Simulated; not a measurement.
Input file:

```yaml
crystal:
  periodic: [false, false, false]
  atoms:
    - {symbol: C, position_ang: [0.136106, -0.003517, 1.616054]}
    - {symbol: Ga, position_ang: [-0.028768, 0.004857, -0.309204]}
    - {symbol: H, position_ang: [0.047852, 0.881242, 2.216582]}
    - {symbol: H, position_ang: [0.130961, -0.991645, 2.234796]}
    - {symbol: H, position_ang: [0.027902, 1.265694, -1.169275]}
    - {symbol: H, position_ang: [0.161432, -1.449369, -1.150309]}
basis:
  gaussian: {orbitals: 6-31G}
magnetization: {spin_polarized: false, initial_magnetization: 1}
correlation: {method: fic_mrcisd_q, electrons: outside_noble_gas, active_space: {window: {electrons: 3, orbitals: 3}, places: [1, 2]}}
scf: {lower_state_search: off}
```

```sh
$ dft run in.yaml --threads 1 --pin off --events-out ev --progress --plain --max-ram 2393MiB
```

Question: One thing in this input was set wrong on purpose, beside settings that are merely unusual. What is the gravest fault, and what does the program do?

Answer: Two definitions of the active space. How the run ends: refused.
```
Error: invalid value for `correlation.active_space`: name one of window, places and ras
```

Time and hardware: the run behind this (6 atoms in its input) lasted 0.03 s of wall time on one thread of Arm Neoverse V1. The host was shared, so the time is rough. The program was a development build.
